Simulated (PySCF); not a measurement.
# C3H3 (propargyl radical) at UHF/STO-3G

What is the energy change on altering one bond length of C3H3 (propargyl radical) at UHF/STO-3G? 

Program for the calculation: PySCF 2.14.0.

5 further runs of the same task are left out: 5 set aside as unsound or not needed.

## (1) Starting point

C3H3 has 6 atoms, charge 0, and is taken as a doublet. SMILES: `[CH]=C=C`. The coordinates come from a GFN2-xTB relaxation.

Bond lengths: C1–C2 1.219 Å, C2–C3 1.352 Å, C1–H4 1.049 Å, C3–H5 1.075 Å, C3–H6 1.075 Å. Angles: C1–C2–C3 180.0°, C2–C1–H4 179.8°, C2–C3–H5 120.7°, C2–C3–H6 120.7°, H5–C3–H6 118.7°.

## (2) The energy at UHF/STO-3G

input.xyz reads:

```xyz
6
C3H3
C     -1.292660    -0.369350    -0.657880
C     -0.239960    -0.068180    -0.121770
C      0.927500     0.266680     0.472090
H     -2.197040    -0.631850    -1.119050
H      1.851370     0.231880    -0.076190
H      0.950790     0.570810     1.502800
```

input.py reads:

```python
from pyscf import gto, scf

mol = gto.M(
    atom='input.xyz',
    verbose=4,
    basis='sto-3g',
    spin=1,
    max_memory=1860,
)

hf = scf.UHF(mol)
hf.conv_tol = 1e-10
hf.kernel()
if not hf.converged:
    hf = hf.newton().run(hf.mo_coeff, hf.mo_occ)

e_tot = hf.e_tot
print('E = %.10f Eh' % e_tot)
```

The run is started by

```sh
$ OMP_NUM_THREADS=1 python input.py
```

Output:

```text
PySCF version 2.14.0

[... 110 lines left out ...]
converged SCF energy = -113.823557691103  <S^2> = 1.1350065  2S+1 = 2.353726
E = -113.8235576911 Eh
```

It took 0.74 s on 1 thread of Arm Neoverse V1, shared host; peak memory 0.1 GiB.

## (3) The distorted shape, same level

job.py reads:

```python
from pyscf import gto

mol = gto.M(
    atom='''
C       -1.754583      -0.351950      -0.383747
C       -0.701883      -0.050780       0.152363
C        0.465577       0.284080       0.746223
H       -2.658963      -0.614450      -0.844917
H        1.851370       0.231880      -0.076190
H        0.488867       0.588210       1.776933
''',
    verbose=3,
    max_memory=1860,
    spin=1,
    basis='sto-3g',
)

calc0 = mol.UHF()
calc0.conv_tol = 1e-10
calc0.kernel()
if not calc0.converged:
    calc0 = calc0.newton().run(calc0.mo_coeff, calc0.mo_occ)

e_final = calc0.e_tot
print(f'total energy: {e_final:.8f} hartree')
```

The run is started by

```sh
$ OMP_NUM_THREADS=1 python job.py
```

Output:

```text
converged SCF energy = -113.721043994201  <S^2> = 1.519449  2S+1 = 2.6604127
total energy: -113.72104399 hartree
```

Run time: 0.91 s. Hardware: 1 thread of Arm Neoverse V1, shared host; peak memory 0.12 GiB.

## (4) Results

At UHF/STO-3G:

```
                                                         quantity          value
                                        first shape: total energy  -113.82356 Eh
                                       first shape: dipole moment         0.05 D
                  first shape: HOMO energy (highest over α and β)       -8.52 eV
                   first shape: LUMO energy (lowest over α and β)        7.04 eV
                                                first shape: ⟨S²⟩          1.135
                                    distorted shape: total energy  -113.72104 Eh
                                   distorted shape: dipole moment         0.16 D
              distorted shape: HOMO energy (highest over α and β)       -8.64 eV
               distorted shape: LUMO energy (lowest over α and β)        7.53 eV
                                            distorted shape: ⟨S²⟩          1.519
energy change with the C3–H5 bond stretched from 1.075 to 1.612 Å       2.790 eV
```

What this shows: With the C3–H5 bond stretched from 1.075 to 1.612 Å the energy rises by 2.79 eV (269 kJ/mol). The first shape isn't relaxed at this level, so the change isn't measured from a minimum. The minimal basis adds a large error of its own. ⟨S²⟩ (first shape) is 1.14 where a pure doublet has 0.75: the reference is spin-contaminated. Mulliken charges (first shape) run from -0.12 on C3 to +0.11 on H4. ⟨S²⟩ (distorted shape) is 1.52 where a pure doublet has 0.75: the reference is spin-contaminated. Mulliken charges (distorted shape) run from -0.10 on C1 to +0.11 on H4.
